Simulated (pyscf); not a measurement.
Thermochemistry of product channels of F–W(F)(=S)=S + H₂S on the singlet surface, in kcal/mol, from ωB97M-D3(BJ)/def2-TZVP energies (ideal gas, 1 atm, RRHO with modes under 100 cm⁻¹ raised to 100, one conformer, R ln 2 for chiral ones without a mode under 150 cm⁻¹). Optimised with ωB97X-D3(BJ)/def2-SVP in PySCF.

| products | ΔE | ΔH(298 K) | ΔG(298 K) | ΔG(600 K) |
|---|---|---|---|---|
| F–W(F)(=S)(SH)–SH | -3.8 | -2.8 | +7.4 | +17.4 |
| F–WH(F)(=S)–S–SH | +16.3 | +17.6 | +28.6 | +39.4 |

In the optimised F–WH(F)(=S)–S–SH, the sulfur of the SH end also binds to tungsten, so the S–SH group sits side-on. These are energies of the channels, which say nothing of barriers. Elements past Kr carry the def2 core potentials, without spin-orbit coupling.
